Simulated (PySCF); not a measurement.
# ClF (SMILES FCl) at 5 levels

Aim: a comparison of 5 runs (HF/STO-3G, HF/3-21G, PBE0/def2-SVP, MP2/pcseg-1, CCSD/pcseg-1) of ClF. The job is set up through a Python script.

Program for the calculation: PySCF 2.14.0.

**1. The molecule**

The species is ClF (2 atoms), meant as a singlet with charge 0. SMILES: `FCl`. Geometry: relaxed at GFN2-xTB.

Bond lengths: F1–Cl2 1.682 Å.

**2. Energy and gradient at HF/STO-3G (run 1)**

run.py reads:

```python
from pyscf import gto

molecule = gto.M(
    atom='''
F      0.000000     0.000000     0.000000
Cl     0.000000     0.000000     3.178992
''',
    unit='bohr',
    verbose=3,
    basis='sto-3g',
    charge=0,
    spin=0,
    max_memory=1860,
)

myscf = molecule.RHF()
myscf.conv_tol = 1e-10
myscf.kernel()
if not myscf.converged:
    myscf = myscf.newton().run(myscf.mo_coeff, myscf.mo_occ)

e_tot = myscf.e_tot
print('E(%s) = %.9f' % ('HF', e_tot))
grad = myscf.nuc_grad_method().kernel()
myscf.analyze()
```

Command:

```sh
$ OMP_NUM_THREADS=1 python run.py
```

The program printed:

```text
converged SCF energy = -552.532307898379
E(HF) = -552.532307898
--------------- RHF gradients ---------------
         x                y                z
0 F     0.0000000000    -0.0000000000    -0.0036923512
1 Cl    -0.0000000000     0.0000000000     0.0036923512
----------------------------------------------
**** MO energy ****
MO #1   energy= -103.770325487965  occ= 2
MO #2   energy= -26.0754108420235  occ= 2
MO #3   energy= -10.4484717663705  occ= 2
MO #4   energy= -7.89337832614421  occ= 2
MO #5   energy= -7.88670527643496  occ= 2
MO #6   energy= -7.88670527643495  occ= 2
MO #7   energy= -1.55486749354329  occ= 2
MO #8   energy= -0.996744517999556 occ= 2
MO #9   energy= -0.604692710492809 occ= 2
MO #10  energy= -0.604692710492802 occ= 2
MO #11  energy= -0.543109952838451 occ= 2
MO #12  energy= -0.416767433627924 occ= 2
MO #13  energy= -0.416767433627922 occ= 2
MO #14  energy= 0.22741566582484   occ= 0
 ** Mulliken atomic charges  **
charge of    0F =      0.00604
charge of    1Cl =     -0.00604
Dipole moment(X, Y, Z, Debye): -0.00000,  0.00000, -0.58005
```

Wall time 3.6 s (1 thread of Intel Xeon at 2.50GHz (Skylake/Cascade Lake), shared host); peak memory 0.12 GiB.

**3. Energy and gradient at HF/3-21G (run 2)**

job.py reads:

```python
# chlorine monofluoride
from pyscf import gto, scf

mol = gto.Mole()
mol.atom = '''
F      0.000000     0.000000     0.000000
Cl     0.000000     0.000000     3.178992
'''
mol.unit = 'bohr'
mol.verbose = 3
mol.max_memory = 1860
mol.charge = 0
mol.spin = 0
mol.basis = '3-21g'
mol.build()

mf = scf.RHF(mol)
mf.conv_tol = 1e-10
mf.kernel()
if not mf.converged:
    mf = mf.newton().run(mf.mo_coeff, mf.mo_occ)

energy = mf.e_tot
print('E(%s) = %.9f' % ('HF', energy))
grad = mf.nuc_grad_method().kernel()
mf.analyze()
```

Command:

```sh
$ OMP_NUM_THREADS=1 python job.py
```

The program printed:

```text
converged SCF energy = -556.105754450554
E(HF) = -556.105754451
--------------- RHF gradients ---------------
         x                y                z
0 F    -0.0000000000     0.0000000000     0.0047719262
1 Cl     0.0000000000    -0.0000000000    -0.0047719262
----------------------------------------------
**** MO energy ****
MO #1   energy= -104.191725184239  occ= 2
MO #2   energy= -26.2150024250211  occ= 2
MO #3   energy= -10.5829798220053  occ= 2
MO #4   energy= -8.04661676934912  occ= 2
MO #5   energy= -8.04165151620581  occ= 2
MO #6   energy= -8.0416515162058   occ= 2
MO #7   energy= -1.60406996295211  occ= 2
MO #8   energy= -1.10084567893038  occ= 2
MO #9   energy= -0.695424548702132 occ= 2
MO #10  energy= -0.69542454870213  occ= 2
MO #11  energy= -0.645008919762801 occ= 2
MO #12  energy= -0.494929954644368 occ= 2
MO #13  energy= -0.494929954644358 occ= 2
MO #14  energy= 0.0684376791199739 occ= 0
MO #15  energy= 0.640921130676912  occ= 0
MO #16  energy= 0.755687627407515  occ= 0
MO #17  energy= 0.75568762740752   occ= 0
MO #18  energy= 0.755991484679543  occ= 0
MO #19  energy= 2.20057999488142   occ= 0
MO #20  energy= 2.20057999488142   occ= 0
MO #21  energy= 2.35897541362598   occ= 0
MO #22  energy= 3.54789941637263   occ= 0
 ** Mulliken atomic charges  **
charge of    0F =     -0.23971
charge of    1Cl =      0.23971
Dipole moment(X, Y, Z, Debye): -0.00000, -0.00000,  1.20838
```

Wall time 5.2 s (1 thread of Intel Xeon at 2.50GHz (Skylake/Cascade Lake), shared host); peak memory 0.12 GiB.

**4. Energy and forces at PBE0/def2-SVP (run 3)**

run.py reads:

```python
from pyscf import gto, dft

system = gto.Mole()
system.atom = '''
F      0.000000     0.000000     0.000000
Cl     0.000000     0.000000     3.178992
'''
system.unit = 'bohr'
system.basis = 'def2-svp'
system.verbose = 3
system.spin = 0
system.max_memory = 1860
system.build()

myscf = dft.RKS(system, xc='pbe0')
myscf.grids.level = 5
myscf.conv_tol = 1e-10
myscf.kernel()
if not myscf.converged:
    myscf = myscf.newton().run(myscf.mo_coeff, myscf.mo_occ)

e_final = myscf.e_tot
print('Final energy', e_final)
grad = myscf.nuc_grad_method().kernel()
dip = myscf.dip_moment()
pop, q = myscf.mulliken_pop()
```

Command:

```sh
$ OMP_NUM_THREADS=1 python run.py
```

The program printed:

```text
converged SCF energy = -559.475393176108
Final energy -559.4753931761081
--------------- RKS gradients ---------------
         x                y                z
0 F    -0.0000000000    -0.0000000000    -0.0196916480
1 Cl     0.0000000000    -0.0000000000     0.0196919363
----------------------------------------------
Dipole moment(X, Y, Z, Debye):  0.00000, -0.00000,  1.22419
 ** Mulliken pop  **
pop of  0 F 1s            1.99075
pop of  0 F 2s            1.15064
pop of  0 F 3s            0.83266
pop of  0 F 2px           1.24039
pop of  0 F 2py           1.24039
pop of  0 F 2pz           0.77932
pop of  0 F 3px           0.74373
pop of  0 F 3py           0.74373
pop of  0 F 3pz           0.52975
pop of  0 F 3dxy          0.00000
pop of  0 F 3dyz          0.00126
pop of  0 F 3dz^2         0.00404
pop of  0 F 3dxz          0.00126
pop of  0 F 3dx2-y2       0.00000
pop of  1 Cl 1s           1.99949
pop of  1 Cl 2s           1.98722
pop of  1 Cl 3s           1.31539
pop of  1 Cl 4s           0.65599
pop of  1 Cl 2px          1.98065
pop of  1 Cl 2py          1.98065
pop of  1 Cl 2pz          1.96839
pop of  1 Cl 3px          0.84248
pop of  1 Cl 3py          0.84248
pop of  1 Cl 3pz          0.38669
pop of  1 Cl 4px          1.17879
pop of  1 Cl 4py          1.17879
pop of  1 Cl 4pz          0.37211
pop of  1 Cl 3dxy         0.00000
pop of  1 Cl 3dyz         0.01269
pop of  1 Cl 3dz^2        0.02756
pop of  1 Cl 3dxz         0.01269
pop of  1 Cl 3dx2-y2      0.00000
 ** Mulliken atomic charges  **
charge of    0F =     -0.25793
charge of    1Cl =      0.25793
```

Wall time 9.4 s (1 thread of Intel Xeon at 2.50GHz (Skylake/Cascade Lake), shared host); peak memory 0.37 GiB.

Run 4 isn't shown in full; the table further down has it.

**5. The energy at CCSD/pcseg-1 (run 5)**

input.py reads:

```python
# chlorine monofluoride
from pyscf import gto, cc

mol = gto.Mole()
mol.atom = 'F 0.000000 0.000000 0.000000; Cl 0.000000 0.000000 1.682250'
mol.basis = 'pcseg-1'
mol.charge = 0
mol.max_memory = 1860
mol.verbose = 4
mol.spin = 0
mol.build()

hf = mol.RHF()
hf.conv_tol = 1e-10
hf.kernel()
if not hf.converged:
    hf = hf.newton().run(hf.mo_coeff, hf.mo_occ)

mycc = cc.CCSD(hf, frozen=6)
mycc.kernel()
e_final = mycc.e_tot
print('E(%s) = %.9f' % ('CCSD', e_final))
hf.analyze()
```

Command:

```sh
$ OMP_NUM_THREADS=1 python input.py
```

The program printed:

```text
PySCF version 2.14.0

[INPUT] num. atoms = 2
[INPUT] num. electrons = 26
[INPUT] charge = 0
[INPUT] spin (= nelec alpha-beta = 2S) = 0
[INPUT] symmetry False subgroup None
[INPUT] Mole.unit = angstrom
[INPUT] Symbol           X                Y                Z      unit          X                Y                Z       unit  Magmom
[INPUT]  1 F      0.000000000000   0.000000000000   0.000000000000 AA    0.000000000000   0.000000000000   0.000000000000 Bohr   0.0
[INPUT]  2 Cl     0.000000000000   0.000000000000   1.682250000000 AA    0.000000000000   0.000000000000   3.178991773050 Bohr   0.0

nuclear repulsion = 48.1284667978957
number of shells = 6
number of NR pGTOs = 69
number of NR cGTOs = 32
basis = pcseg-1
ecp = {}

[... 39 lines left out ...]
converged SCF energy = -558.772654035983
[... 30 lines left out ...]
One-electron Energy =                 -869.574546461730733
[... 6 lines left out ...]
MO #2   energy= -26.3346785777389  occ= 2
[... 4 lines left out ...]
MO #7   energy= -1.62975874111501  occ= 2
[... 4 lines left out ...]
MO #12  energy= -0.503370853820129 occ= 2
[... 4 lines left out ...]
MO #17  energy= 0.504218924430643  occ= 0
[... 4 lines left out ...]
MO #22  energy= 0.918273558909221  occ= 0
[... 4 lines left out ...]
MO #27  energy= 2.17384348499851   occ= 0
[... 4 lines left out ...]
MO #32  energy= 3.16327515814429   occ= 0
[... 37 lines left out ...]
Dipole moment(X, Y, Z, Debye): -0.00000,  0.00000,  1.57831
```

Run time: 4.8 s. Hardware: 1 thread of Intel Xeon at 2.50GHz (Skylake/Cascade Lake), shared host; peak memory 0.12 GiB.

**6. Overview of the runs**

| run | level | integration grid | frozen core orbitals | energy (Eh) | dipole moment (D) of the reference | HOMO energy (eV) | LUMO energy (eV) | wall time |
| --- | --- | --- | --- | --- | --- | --- | --- | --- |
| 1 | HF/STO-3G | – | – | -552.532308 | 0.58 | -11.34 | 6.19 | 3.6 s |
| 2 | HF/3-21G | – | – | -556.105754 | 1.21 | -13.47 | 1.86 | 5.2 s |
| 3 | PBE0/def2-SVP | 5 | – | -559.475393 | 1.22 | -9.37 | -3.23 | 9.4 s |
| 4 | MP2/pcseg-1 | – | 6 | -559.098132 | 1.58 | -13.70 | 1.04 | 3.9 s |
| 5 | CCSD/pcseg-1 | – | 6 | -559.111805 | 1.58 | -13.70 | 1.04 | 4.8 s |

**7. Results**

| quantity | value |
| --- | --- |
| run 5: total energy | -559.11181 Eh |
| run 5: dipole moment (Hartree–Fock density) | 1.58 D |
| run 5: HOMO energy (Hartree–Fock orbitals) | -13.70 eV |
| run 5: LUMO energy (Hartree–Fock orbitals) | 1.04 eV |
| run 5: HOMO–LUMO gap (Hartree–Fock orbitals) | 14.73 eV |
| run 5: correlation energy (6 core orbitals frozen) | -339.2 mEh |
| run 5: T1 diagnostic | 0.011 |

What this shows: Over runs 1, 2, 3 the dipole moment (its size) runs from 0.58 D (HF/STO-3G) to 1.22 D (PBE0/def2-SVP). The two ends differ in method and basis. The two dipoles point in opposite directions. Over runs 1, 2, 3 the HOMO–LUMO gap runs from 6.15 eV (PBE0/def2-SVP) to 17.53 eV (HF/STO-3G). In run 1 the basis is minimal, so the values are rough. All runs together took 27 s, the longest 9.4 s.
